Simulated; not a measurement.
in.yaml

```yaml
crystal:
  periodic: [false, false, false]
  atoms:
    - {symbol: Cu, position_ang: [0.000000, 0.015641, 0.350073]}
    - {symbol: N, position_ang: [0.000000, -0.131422, -1.458118]}
    - {symbol: H, position_ang: [0.000000, 0.840171, -1.807978]}
basis:
  gaussian: {orbitals: STO-3G}
total_charge: 1
magnetization: {spin_polarized: true, initial_magnetization: 0}
correlation: {method: ccsdt_q_b, electrons: all}
scf: {omitted_lower_state_checks: [cluster_reference]}
output: {forces: true}
```

```sh
$ dft run in.yaml --threads 1 --pin off --events-out ev --progress --plain --max-ram 2393MiB
```

Log:

```
these checks for a lower state are left out or cut short: cluster_reference
318 factors; integrals over basis functions are off by at most 6.7e-8 eV
mean field evaluation 1: about -45520.7531 eV, gradient 6.1e1 eV
mean field evaluation 2: about -45520.8777 eV, gradient 6.1e1 eV
mean field evaluation 4: about -45545.4123 eV, gradient 3.8e1 eV
mean field evaluation 8: about -45559.0386 eV, gradient 3.0e0 eV
mean field evaluation 16: about -45559.3277 eV, gradient 1.5e-1 eV
mean field evaluation 32: about -45560.0536 eV, gradient 3.1e0 eV
mean field evaluation 64: about -45564.9001 eV, gradient 1.7e-3 eV
mean field evaluation 96: about -45564.8733 eV, gradient 6.3e-1 eV
mean field evaluation 128: about -45564.9447 eV, gradient 1.0e-4 eV
mean field evaluation 160: about -45564.8688 eV, gradient 1.6e0 eV
...
mean field evaluation 608: about -45567.3261 eV, gradient 3.1e-3 eV
mean field evaluation 640: about -45558.3680 eV, gradient 9.7e0 eV
mean field evaluation 672: about -45567.2528 eV, gradient 3.8e-2 eV
mean field evaluation 704: about -45565.6717 eV, gradient 4.9e0 eV
mean field evaluation 736: about -45566.5792 eV, gradient 1.9e0 eV
mean field evaluation 768: about -45551.8765 eV, gradient 2.6e1 eV
mean field evaluation 800: about -45559.2521 eV, gradient 5.2e-1 eV
mean field evaluation 832: about -45564.6707 eV, gradient 9.9e-1 eV
mean field evaluation 864: about -45564.8999 eV, gradient 9.4e-3 eV
mean field evaluation 896: about -45562.2161 eV, gradient 4.8e0 eV
mean field -45567.32626412 eV, -1674.5683535632 hartree, gradient 2.1e-6 eV, S^2 2.227635; 35 other end points of the search recorded, 0 dependent functions left out
reference -45567.32626412 eV, -1674.5683535632 hartree; 18, 18 occupied and 6, 6 virtual orbitals, 318 factors
Error: the run needs more than the 2.33 GiB of memory given, because the steps of its equations don't fit beside its arrays
refused for memory
```

The run gave no result to rely on (out of memory).

Ran on 1 thread of Arm Neoverse V1, shared host: 46 s wall, 1.5 GiB peak host memory.
